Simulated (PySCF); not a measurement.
# CH2-singlet: geometry

Wanted: the geometry of CH2-singlet (`[CH2]`), by calculation.

Computed with PySCF 2.14.0, on a single molecule in the gas phase. Atoms count from 0, in the outputs and in this text.

1 further run of the same task is left out (for a known fault of the program).

## Step 1: Starting geometry

3 atoms, charge 0, multiplicity 1; geometry from: GFN2-xTB. The atoms were then displaced at random by about 0.01 Å, so the start is not that level's minimum.

Bonds of the start (Å): C0–H1 1.11, C0–H2 1.05.

## Step 2: Optimising the geometry at PBE0-D3(BJ)/def2-TZVP

Job settings and geometry (Å):

```
{"job": {"xc": "PBE0", "basis": "def2-TZVP", "d3": "d3bj", "grid": 2, "shake": 0.01, "kind": "geom"}, "charge": 0, "multiplicity": 1}
C      0.024750     0.412780     0.001670
H     -0.883750    -0.223890    -0.013430
H      0.865020    -0.223830    -0.007430
```

Started as:

```
$ OMP_NUM_THREADS=1 python probes_run.py task.json out
```

This one command runs all jobs of the session in turn.

What it wrote:

```text
step   0  E = -39.08495218  max force = 0.031830
step   1  E = -39.08745748  max force = 0.008178
step   2  E = -39.08758493  max force = 0.001820
step   3  E = -39.08759527  max force = 0.000165
optimisation converged
```

Wall time 1.7 s (1 thread of Arm Neoverse V1, shared host); peak memory 0.25 GiB.

Step by step:

```tsv
step	energy from step 0 (eV)	largest force component (eV/Å)
0	0.0000	1.6368
1	-0.0682	0.4205
2	-0.0716	0.0936
3	-0.0719	0.0085
```

Close pairs (by a distance rule), those that changed most:

```tsv
bond	before (Å)	after (Å)	change (Å)
C0–H2	1.054	1.112	+0.058
C0–H1	1.109	1.113	+0.003
```

Final coordinates:

```
C    -0.00834    0.45645   -0.05121
H    -0.84437   -0.25277    0.13872
H     0.86172   -0.23441   -0.10471
```

```tsv
at the end point	value
point group (found at 0.08 Å tolerance)	C2v
rotational constants (GHz, main isotopes)	591.6, 337.6, 215.0
dipole moment (D)	1.91
```

## Step 3: Summary of results

| quantity | value |
| --- | --- |
| point group | C2v |
| rotational constants (main isotopes) | 591.60, 337.64, 214.96 GHz |

**Reading.** Over 3 steps the energy fell by 0.072 eV; of the close pairs, C0–H2 changed most, 1.054 to 1.112 Å.
